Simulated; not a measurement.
Atom: iodine atom, I, net charge 0, doublet state.

Parts of the frozen-core correlation energy in def2-SVP (unnamed code hartree). Frozen orbitals: 9; correlated occupied orbitals by spin: 4 and 3; virtual: 13 and 14. UHF or UKS for open shells. Spin-orbit coupling is left out. In def2 rows, elements after Kr have scalar-relativistic effective core potentials.

```
term                            value
-------------------------  ----------
reference (HF)             -296.64961
MP2 opposite-spin            -0.05794
MP2 same-spin                -0.02000
CCSD correlation             -0.09047
(T)                          -0.00078
CCSDT minus CCSD(T)          -0.00015
CCSDT(Q) minus CCSD(T)       -0.00027
T1 diagnostic                   0.005
largest doubles amplitude       0.051
<S^2> of the reference          0.756
```
